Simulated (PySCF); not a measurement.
Isomers of C5H7Cl, mass 102.024 u with the commonest isotopes. The calculation used PBE0-D3(BJ)/def2-SVP geometry optimisation, gas phase (PySCF 2.14.0). One conformer each, none proved a minimum here; rigid rotors.

Question: Order these by rotational constant A, largest first.
A. `C[C@]1(Cl)C=CC1`
B. `C[C@H]1CC=C1Cl`
C. `[Cl:1][C:2]1=[CH:3][CH2:4][CH2:5][CH2:6]1` with C2–C3–C4–C5 -13°, C3–C4–C5–C6 21°, C4–C5–C6–C2 -21°, Cl1–C2–C6–C5 -169°
D. `[CH2:1]=[CH:2][C:3](=[CH2:4])[CH2:5][Cl:6]` with C1–C2–C3–C4 -179°, C2–C3–C5–Cl6 -71°

Answer: C (7214 MHz), B (4738 MHz), A (4485 MHz), D (3707 MHz).

Question: Order these by rotational constant C, largest first.
A. `ClC1=CC[C@@H]1C`
B. `C[C@]1(Cl)C=CC1`
C. `[CH2:1]=[CH:2][C:3](=[CH2:4])[CH2:5][Cl:6]` with C1–C2–C3–C4 -179°, C2–C3–C5–Cl6 -71°

Answer: B (2107 MHz), A (1630 MHz), C (1548 MHz).

Question: Order these by rotational constant B, largest first.
A. `[CH2:1]=[CH:2][C:3](=[CH2:4])[CH2:5][Cl:6]` with C1–C2–C3–C4 -179°, C2–C3–C5–Cl6 -71°
B. `[Cl:1][C:2]1=[CH:3][CH2:4][CH2:5][CH2:6]1` with C2–C3–C4–C5 -13°, C3–C4–C5–C6 21°, C4–C5–C6–C2 -21°, Cl1–C2–C6–C5 -169°
C. `C[C@]1(Cl)C=CC1`

Answer: C (2472 MHz), A (2270 MHz), B (1896 MHz).

```
         SMILES  point group  Ia (u·Å²)  Ib (u·Å²)  Ic (u·Å²)      κ  μa (D)  μb (D)  μc (D)
C[C@]1(Cl)C=CC1            –     112.67     204.40     239.84  -0.69    1.85    0.92    0.08
    C=CC(=C)CCl           C1     136.33     222.59     326.40  -0.33    1.38    0.66    0.90
 C[C@H]1CC=C1Cl           C1     106.66     225.48     309.96  -0.61    1.47    0.13    0.08
     ClC1=CCCC1           C1      70.06     266.57     325.41  -0.88    1.66    0.11    0.11
```

Run times: 4 timed runs behind this (PBE0-D3(BJ)/def2-SVP geometry optimisation; inputs of 13 atoms) needed 19 to 51 s of wall time each, on one thread of Arm Neoverse V1 (where recorded). Some hosts were shared, so the times are rough.
